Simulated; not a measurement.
# Si2PH7: geometry optimisation

The task: find the minimum of Si2PH7 nearest to the start.

Program: an electronic-structure code. Level of theory: RKS wB97X-V/def2-SVP. These are calculated values, not measurements.

**1. The system as given**

SMILES `[SiH3]P[SiH3]`, 10 atoms, charge 0, spin multiplicity 1.

Atoms are counted from 1 here; the program's logs count them from 0.

Bond lengths: Si1–P2 2.280 Å, Si1–H4 1.504 Å, Si1–H5 1.507 Å, Si1–H6 1.504 Å, P2–Si3 2.280 Å, P2–H7 1.444 Å, Si3–H8 1.504 Å, Si3–H9 1.504 Å, Si3–H10 1.507 Å. Angles: P2–Si1–H4 108.2°, P2–Si1–H5 114.1°, P2–Si1–H6 107.4°, H4–Si1–H5 109.0°, H4–Si1–H6 109.0°, H5–Si1–H6 108.9°, Si1–P2–Si3 96.2°, Si1–P2–H7 94.1°, Si3–P2–H7 94.1°, P2–Si3–H8 108.3°, P2–Si3–H9 107.4°, P2–Si3–H10 114.1°, H8–Si3–H9 109.0°, H8–Si3–H10 109.0°, H9–Si3–H10 108.9°.

As a file:

```
Si   -1.3140    0.7525   -0.7869
P    -0.4910   -1.2966   -0.2195
Si    1.2410   -0.5255    1.0468
H    -2.3327    0.5654   -1.8780
H    -0.2667    1.7294   -1.2544
H    -1.9965    1.3159    0.4292
H     0.3046   -1.4243   -1.4173
H     2.1566   -1.6811    1.3463
H     0.6620   -0.0123    2.3366
H     2.0366    0.5765    0.3971
```

**2. Relaxation**

File input.yaml:

```yaml
crystal:
  periodic: [false, false, false]
  atoms:
    - { symbol: Si, position_ang: [-1.313968, 0.75253, -0.786908] }
    - { symbol: P, position_ang: [-0.491013, -1.296574, -0.219497] }
    - { symbol: Si, position_ang: [1.241047, -0.525529, 1.046805] }
    - { symbol: H, position_ang: [-2.332742, 0.565405, -1.877959] }
    - { symbol: H, position_ang: [-0.26667, 1.729391, -1.254401] }
    - { symbol: H, position_ang: [-1.996523, 1.315899, 0.429209] }
    - { symbol: H, position_ang: [0.304629, -1.424303, -1.417261] }
    - { symbol: H, position_ang: [2.156649, -1.681059, 1.346345] }
    - { symbol: H, position_ang: [0.662004, -0.012307, 2.336587] }
    - { symbol: H, position_ang: [2.036598, 0.576549, 0.39707] }
basis:
  gaussian: { orbitals: def2-SVP }
hamiltonian:
  xc: { name: wB97X-V }
output:
  forces: true
relax:
  f_tol: 0.003
  max_steps: 120
```

Run with:

```sh
> dft run input.yaml --threads 1 --pin off --max-ram 2560MiB --backend cpu --events-out ev --progress --plain --runs-dir out
```

Output:

```text
Warning: RAYON_NUM_THREADS=1 ignored (pool sized by the plan → 1); use --threads N
The last accepted step is kept in <dir> (removed where the run ends without a failure and the disk answers)
Engine: dft, x86_64-unknown-linux-gnu
Functional definition: wB97X-V
  parameter omega = 0.3/bohr
  parameter cx = 0.167
  parameter cx1 = 0.603
  parameter cx2 = 1.194
  parameter css0 = 0.556
  parameter css1 = -0.257
  parameter cos0 = 1.219
  parameter cos1 = -1.850
  parameter b = 6.0
  parameter c = 0.01
  exchange = spin_sum(e_x_unif_sr(omega)*poly(b97_u_x, 1 - cx, cx1, cx2)) + cx*exact_x_sr(omega) + exact_x_lr(omega)
  correlation = spin_sum(e_c_pw_same_spin*poly(b97_u_same, css0, css1))
      + integral(e_c_pw_opposite_spin*poly(b97_u_opposite, cos0, cos1)) + vv10(b, c)
915 factors; integrals over basis functions are off by at most 1.6e-4 eV
384 factors; integrals over basis functions are off by at most 4.2e-7 eV
mean field evaluation 1: about -25145.7079 eV, gradient 9.5e0 eV
mean field evaluation 2: about -25146.1092 eV, gradient 2.9e0 eV
mean field evaluation 4: about -25146.1505 eV, gradient 1.7e-1 eV
mean field evaluation 8: about -25146.1569 eV, gradient 3.7e-3 eV
mean field -25146.15691859 eV, -924.1042220808 hartree, gradient 4.6e-5 eV, S^2 0.000000; 0 other end points of the search recorded, 0 dependent functions left out
the calculation of the forces begins
reference -25146.15691669 eV, -924.1042220111 hartree; 25, 25 occupied and 64, 64 virtual orbitals, 915 factors
relax step   1: F+E_penalty+E_count = -25146.15691859 eV  Δ(F+E_penalty+E_count) = +0.000e0 eV  max|allowed force component| = 3.862e-1 eV/Å  Δτ_max = 0.0000 Å  (22 SCF iters, accepted)
these checks for a lower state are left out or cut short: starts, cluster_reference, orbital_swaps, neighbouring_geometries, increment
915 factors; integrals over basis functions are off by at most 1.5e-4 eV
384 factors; integrals over basis functions are off by at most 4.2e-7 eV
mean field evaluation 16: about -25146.1721 eV, gradient 2.6e-2 eV
mean field -25146.17214941 eV, -924.1047818033 hartree, gradient 1.3e-5 eV, S^2 0.000000; 0 other end points of the search recorded, 0 dependent functions left out
the calculation of the forces begins
reference -25146.17214752 eV, -924.1047817336 hartree; 25, 25 occupied and 64, 64 virtual orbitals, 915 factors
relax step   2: F+E_penalty+E_count = -25146.17214941 eV  Δ(F+E_penalty+E_count) = -1.523e-2 eV  max|allowed force component| = 1.306e-1 eV/Å  Δτ_max = 0.0446 Å  (23 SCF iters, accepted)
these checks for a lower state are left out or cut short: starts, cluster_reference, orbital_swaps, neighbouring_geometries, increment
915 factors; integrals over basis functions are off by at most 1.5e-4 eV
384 factors; integrals over basis functions are off by at most 4.1e-7 eV
mean field -25146.17744405 eV, -924.1049763776 hartree, gradient 2.3e-5 eV, S^2 0.000000; 0 other end points of the search recorded, 0 dependent functions left out
the calculation of the forces begins
reference -25146.17744216 eV, -924.1049763081 hartree; 25, 25 occupied and 64, 64 virtual orbitals, 915 factors
relax step   3: F+E_penalty+E_count = -25146.17744405 eV  Δ(F+E_penalty+E_count) = -5.295e-3 eV  max|allowed force component| = 1.387e-2 eV/Å  Δτ_max = 0.0223 Å  (23 SCF iters, accepted)
these checks for a lower state are left out or cut short: starts, cluster_reference, orbital_swaps, neighbouring_geometries, increment
915 factors; integrals over basis functions are off by at most 1.5e-4 eV
384 factors; integrals over basis functions are off by at most 4.1e-7 eV
mean field -25146.17755201 eV, -924.1049803450 hartree, gradient 4.6e-5 eV, S^2 0.000000; 0 other end points of the search recorded, 0 dependent functions left out
the calculation of the forces begins
reference -25146.17755012 eV, -924.1049802755 hartree; 25, 25 occupied and 64, 64 virtual orbitals, 915 factors
relax step   4: F+E_penalty+E_count = -25146.17755201 eV  Δ(F+E_penalty+E_count) = -1.080e-4 eV  max|allowed force component| = 9.457e-3 eV/Å  Δτ_max = 0.0044 Å  (19 SCF iters, accepted)
these checks for a lower state are left out or cut short: starts, cluster_reference, orbital_swaps, neighbouring_geometries, increment
915 factors; integrals over basis functions are off by at most 1.5e-4 eV
384 factors; integrals over basis functions are off by at most 4.1e-7 eV
mean field evaluation 32: about -25146.1777 eV, gradient 2.3e-5 eV
mean field -25146.17767347 eV, -924.1049848087 hartree, gradient 2.3e-5 eV, S^2 0.000000; 0 other end points of the search recorded, 0 dependent functions left out
the calculation of the forces begins
reference -25146.17767158 eV, -924.1049847392 hartree; 25, 25 occupied and 64, 64 virtual orbitals, 915 factors
relax step   5: F+E_penalty+E_count = -25146.17767347 eV  Δ(F+E_penalty+E_count) = -1.215e-4 eV  max|allowed force component| = 9.692e-3 eV/Å  Δτ_max = 0.0162 Å  (24 SCF iters, accepted)
these checks for a lower state are left out or cut short: starts, cluster_reference, orbital_swaps, neighbouring_geometries, increment
915 factors; integrals over basis functions are off by at most 1.5e-4 eV
384 factors; integrals over basis functions are off by at most 4.1e-7 eV
mean field -25146.17768095 eV, -924.1049850836 hartree, gradient 2.6e-5 eV, S^2 0.000000; 0 other end points of the search recorded, 0 dependent functions left out
the calculation of the forces begins
reference -25146.17767906 eV, -924.1049850140 hartree; 25, 25 occupied and 64, 64 virtual orbitals, 915 factors
relax step   6: F+E_penalty+E_count = -25146.17768095 eV  Δ(F+E_penalty+E_count) = -7.479e-6 eV  max|allowed force component| = 9.970e-4 eV/Å  Δτ_max = 0.0014 Å  (18 SCF iters, accepted)
915 factors; integrals over basis functions are off by at most 1.5e-4 eV
384 factors; integrals over basis functions are off by at most 4.1e-7 eV
mean field -25146.17768095 eV, -924.1049850836 hartree, gradient 2.6e-5 eV, S^2 0.000000; 1 other end points of the search recorded, 0 dependent functions left out
the calculation of the forces begins
reference -25146.17767906 eV, -924.1049850140 hartree; 25, 25 occupied and 64, 64 virtual orbitals, 915 factors
Total energy: -25146.17767906 eV, -924.1049850140 hartree
Atom 0 at    -1.318791     0.752221    -0.786956 Å, force    -0.000170    -0.000997    -0.000450 eV/Å
Atom 1 at    -0.467303    -1.265655    -0.231022 Å, force    -0.000143     0.000514     0.000565 eV/Å
Atom 2 at     1.241408    -0.528501     1.050709 Å, force    -0.000193    -0.000968    -0.000442 eV/Å
Atom 3 at    -2.334618     0.561150    -1.861329 Å, force    -0.000156     0.000357     0.000003 eV/Å
Atom 4 at    -0.282232     1.718318    -1.259001 Å, force     0.000108     0.000350     0.000003 eV/Å
Atom 5 at    -1.982083     1.310791     0.427012 Å, force     0.000277    -0.000027     0.000226 eV/Å
Atom 6 at     0.308000    -1.419094    -1.418095 Å, force     0.000119     0.000073    -0.000102 eV/Å
Atom 7 at     2.141174    -1.678271     1.352599 Å, force     0.000218     0.000168     0.000248 eV/Å
Atom 8 at     0.658847    -0.009379     2.322251 Å, force    -0.000232     0.000201    -0.000128 eV/Å
Atom 9 at     2.035609     0.558422     0.403822 Å, force     0.000172     0.000328     0.000076 eV/Å
Dipole moment:     0.113848     0.119136    -0.075567 e Å
```

Run time: 2.1 min. Hardware: 1 thread of Intel Xeon at 2.50GHz (Skylake/Cascade Lake), shared host; peak memory 0.28 GiB.

Energy and force along the way:

| step | energy from step 1 (eV) | largest force component (eV/Å) |
| --- | --- | --- |
| 1 | 0.0000 | 0.3862 |
| 2 | -0.0152 | 0.1306 |
| 3 | -0.0205 | 0.0139 |
| 4 | -0.0206 | 0.0095 |
| 5 | -0.0208 | 0.0097 |
| 6 | -0.0208 | 0.0010 |

Bond lengths before and after, largest changes first:

| bond | before (Å) | after (Å) | change (Å) |
| --- | --- | --- | --- |
| P2–Si3 | 2.280 | 2.260 | -0.020 |
| Si1–P2 | 2.280 | 2.260 | -0.020 |
| P2–H7 | 1.444 | 1.426 | -0.018 |
| Si1–H4 | 1.504 | 1.491 | -0.014 |
| Si3–H8 | 1.504 | 1.491 | -0.014 |
| Si3–H10 | 1.507 | 1.494 | -0.013 |
| Si1–H5 | 1.507 | 1.494 | -0.013 |
| Si3–H9 | 1.504 | 1.492 | -0.012 |

**3. Summary of results**

```
             quantity      value
        energy gained  0.0208 eV
root mean square move    0.019 Å
        dipole moment     0.87 D
```

**Reading.** Bond lengths: Si1–P2 2.260 Å, Si1–H4 1.491 Å, Si1–H5 1.494 Å, Si1–H6 1.492 Å, P2–Si3 2.260 Å, P2–H7 1.426 Å, Si3–H8 1.491 Å, Si3–H9 1.492 Å, Si3–H10 1.494 Å. Angles: P2–Si1–H4 108.6°, P2–Si1–H5 113.2°, P2–Si1–H6 107.6°, H4–Si1–H5 109.1°, H4–Si1–H6 109.4°, H5–Si1–H6 108.9°, Si1–P2–Si3 97.7°, Si1–P2–H7 95.5°, Si3–P2–H7 95.5°, P2–Si3–H8 108.6°, P2–Si3–H9 107.6°, P2–Si3–H10 113.2°, H8–Si3–H9 109.4°, H8–Si3–H10 109.1°, H9–Si3–H10 108.9°. No frequencies were computed here.
